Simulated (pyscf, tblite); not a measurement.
H₂N–SiH₂–Cl (SMILES N[SiH2]Cl) + H• (SMILES [H]) -> H₂N–SiH•–Cl (SMILES N[SiH]Cl) + H₂ (SMILES [H][H]): energy along the mass-weighted descent from the GFN2-xTB with spin polarisation saddle (tblite), relative to the relaxed reactant side, a complex of the molecules.

(s (amu^1/2 bohr), E (kcal/mol)): (-1.92, 0.2); (-1.85, 0.3); (-1.72, 0.4); (-1.58, 0.5); (-1.40, 0.8); (-1.10, 1.6); (-0.120, 10.8); (0.364, 10.5); (0.519, 10.3); (0.674, 10.1); (0.809, 10.0); (0.938, 9.9); (1.02, 9.9); (1.10, 9.8); (1.17, 9.8)

### Question
The GFN2-xTB with spin polarisation barrier from the reactant side is 10.9 kcal/mol. What does ωB97X-D3(BJ) (PySCF) give from its own reactant-side minimum, in def2-SVP and in def2-TZVP?

### Answer
4.8 kcal/mol in the double-zeta basis after reoptimising the saddle, and 5.2 kcal/mol in the triple-zeta single point, so the tight-binding barrier lies 5.7 kcal/mol over the latter. The imaginary mode goes from 953i to 1028i cm⁻¹.
